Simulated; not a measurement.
Reaction (isomerisation): `N/C=C(\O)F` → `O=CNCF`

Isolated molecules relaxed with PBE0-D4/def2-TZVP; ΔE leaves out vibrations. CBS: MP2 limit from def2 TZ/QZ plus the TZ coupled-cluster correction, frozen cores. DFT in def2-TZVPP. Each species was taken in one conformer, which may not be the lowest.

(1) Is it downhill or uphill in electronic energy at CCSD(T)/CBS, and by how much? (Estimate.)

(2) What do these levels give: revPBE-D4, PBE0-D4, r2SCANh-D4, ωB97X-V, PBE-QIDH, r2SCAN, PBE0, LC-ωPBE, CCSD(T)/def2-SVP, HF/def2-TZVPP, SCS-MP2/def2-QZVPP, HF/CBS(def2)? (Best estimate.)

Largest T1 diagnostic among the species: 0.014.

Answers

(1) The program gave: Downhill: ΔE = -0.89 eV.

(2) Computed: revPBE-D4 -0.96, PBE0-D4 -0.90, r2SCANh-D4 -0.93, ωB97X-V -0.99, PBE-QIDH -0.95, r2SCAN -0.94, PBE0 -0.90, LC-ωPBE -0.95, CCSD(T)/def2-SVP -1.09, HF/def2-TZVPP -1.11, SCS-MP2/def2-QZVPP -0.99, HF/CBS(def2) -1.10 eV.

Leaving LDA and LC-ωPBE aside and taking each functional with its dispersion term where it has one, the values, not all of them listed here, spread over 0.10 eV, from B2PLYP to HSE06-D4. LDA lies +0.14 eV from PBE without D4. At CCSD(T), def2-SVP lies −0.20 eV from the extrapolated value and def2-TZVPP −0.05 eV. In def2-TZVPP, CCSD(T) changes the Hartree–Fock value by +0.17 eV (the triples alone add +0.00 eV) and MP2 changes it by +0.12 eV.

Wall times of runs on species here (9 atoms): revPBE-D4/def2-TZVPP single point (2 runs), 1.4 to 1.9 s each; PBE0-D4/def2-TZVPP single point (2 runs), 1.6 to 2.7 s each; MP2/def2-QZVPP single point (2 runs), 12 to 20 s each; PBE0-D4/def2-TZVP vibrational analysis (2 runs), 69 s to 2 min each. They ran on 2 to 4 threads of AMD EPYC 7B13 (where recorded). Some hosts were shared, and the program was a development build.
